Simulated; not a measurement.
Saddle point of C2H4ClF, closed shell (C₂H₄ClF (CC(F)Cl) → C₂H₃F (C=CF) + HCl; bonds formed: Cl1–H8; bonds broken: Cl1–C2, C5–H8), PBE0-D4/def2-TZVP structure:

```
8
angstrom
Cl -0.0279 -1.9670 1.1338
C -0.1426 -0.1527 -0.7459
H 0.5606 -0.8021 -1.2542
F -1.3567 -0.2678 -1.1604
C 0.1835 0.7761 0.2389
H -0.5802 1.4995 0.5018
H 1.2181 1.1024 0.2520
H 0.1452 -0.1884 1.0340
```

Energies are electronic, without zero-point energy. Barriers and step energies count from the start structure reached by relaxing down the imaginary mode; all methods use the PBE0-D4 structures, on which another method's saddle can fall below an end. Program: an electronic-structure code. Basis: def2-TZVPP, with def2-QZVPP for the basis limit. Cores are frozen in the correlated methods. B3LYP uses VWN-RPA correlation. Extrapolation: Hartree–Fock as exp(−7.88 √X), correlation as X^−2.97.

| method | barrier (eV) | step energy (eV) |
| --- | --- | --- |
| SPW92 | 2.170 | 1.100 |
| PBE-D4 | 2.180 | 0.874 |
| BLYP-D4 | 2.111 | 0.686 |
| r2SCAN-D4 | ? | 0.932 |
| B97M-V | 2.382 | 0.873 |
| PBE0-D4 | ? | 0.978 |
| B3LYP-D4 | 2.351 | 0.788 |
| r2SCAN0-D4 | ? | 1.003 |
| BHLYP-D4 | 2.631 | 0.900 |
| CAM-B3LYP-D4 | 2.535 | 0.875 |
| wB97X-V | 2.664 | 1.000 |
| wB97M-V | 2.563 | 0.908 |
| B2PLYP | 2.494 | 0.819 |
| PBE-QIDH | 2.683 | 1.030 |
| RPA on PBE | 2.619 | 0.837 |
| HF | 2.815 | 0.804 |
| MP2 | 2.739 | 0.916 |
| CCSD | 2.788 | 0.847 |
| CCSD(T) | 2.690 | 0.839 |

Task: Fill in the withheld barriers. (To be estimated.)

Result: By the calculation: r2SCAN-D4 2.300; PBE0-D4 2.463; r2SCAN0-D4 2.511 eV. Each is the energy of the saddle less that of the start structure, by the same method.

For comparison, the barrier by CCSD(T) at an estimated basis limit (MP2 extrapolated from triple and quadruple zeta, plus CCSD(T) − MP2 in triple zeta) is 2.636 eV.

The T1 diagnostic stays at or below 0.023.

For scale, one of the runs: CCSD(T)/def2-TZVPP, 191 basis functions, launched by `dft run in.yaml --threads 2 --pin off --events-out ev --progress --plain --max-ram 4352MiB`. Hardware: 2 CPU threads of an Arm Neoverse N1, shared host. Wall time 2.1 min; peak host memory 2.2 GiB.
